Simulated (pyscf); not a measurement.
H₂C=CH–CH₂–OH -> allene (H₂C=C=CH₂) + water (H₂O) (elimination; singlet surface; C–O, C–H broken, H–O formed). Single points on ωB97X-D3(BJ)/def2-SVP structures (PySCF, gas phase). Correlated levels are frozen-core, on RHF or UHF. ΔMP2 is the change of the MP2 total energy from the triple- to the quadruple-zeta basis. Energies in kcal/mol from the reactant's lowest minimum found.

```
level                                barrier  reaction energy
--------------------------------  ----------  ---------------
ωB97X-D3(BJ)/def2-TZVP                  83.1            +26.0
PBE/def2-TZVP                           71.6            +21.3
M06-2X/def2-TZVP                  (withheld)            +24.0
MP2/def2-QZVPP                          81.0            +22.2
CCSD/def2-TZVPP                         84.9            +22.3
CCSD(T)/def2-TZVPP                      81.1            +22.0
CCSD(T)/def2-TZVPP + ΔMP2(QZVPP)  (withheld)       (withheld)
```

What belongs in the gaps?


- M06-2X/def2-TZVP, barrier: 82.4
- CCSD(T)/def2-TZVPP + ΔMP2(QZVPP), barrier: 81.2
- CCSD(T)/def2-TZVPP + ΔMP2(QZVPP), reaction energy: +21.6

Of the functionals in the table, M06-2X is closest to CCSD(T)/def2-TZVPP + ΔMP2(QZVPP) in the barrier (1.2 kcal/mol apart) and PBE least close (9.6 kcal/mol); that level has limits of its own. The same reactant has a lower saddle, for a 1,3-shift of its OH group that gives H₂C=CH–CH₂–OH again (barrier +73.8 kcal/mol at ωB97M-D3(BJ)/def2-TZVP, against +80.1 kcal/mol here). H₂C=CH–CH₂–OH lies 10.6 kcal/mol over its isomer H₂C=C(CH₃)–OH (electronic energy, ωB97M-D3(BJ)/def2-TZVP). One saddle was located; it need not be the lowest between these sides. The CCSD(T) − MP2 part came from the unnamed code, without density fitting, on the same reference.
